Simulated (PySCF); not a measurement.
Job for PySCF: U-HF/6-31G* on COS (SMILES O=C=S), a point of a bond scan (R = 2.734 Å).

```python
from pyscf import gto, scf, dft, mp
from pyscf.data.elements import chemcore

mol = gto.M(
    atom='''
    O    -0.00000000   -0.00000000   -1.68048582
    C    -0.00000000   -0.00000000   -0.52503320
    S     0.00000000    0.00000000    2.20875303
    ''',
    basis='6-31g*',
    cart=True,
    charge=0, spin=0, verbose=3, max_memory=1800)
mf = scf.UHF(mol)
mf.conv_tol = 1e-8
mf.max_cycle = 100
mf.init_guess_breaksym = True
mf.kernel()
if not mf.converged:
    mf = mf.newton().run(mf.mo_coeff, mf.mo_occ)
for _ in range(4):
    mo, _, stable, _ = mf.stability(return_status=True)
    if stable:
        break
    mf.kernel(mf.make_rdm1(mo, mf.mo_occ))
```

Task: Give the final energy of this run.

Result: -510.1815 hartree. Its determinant has ⟨S²⟩ = 0.99, a mixture of spin states.
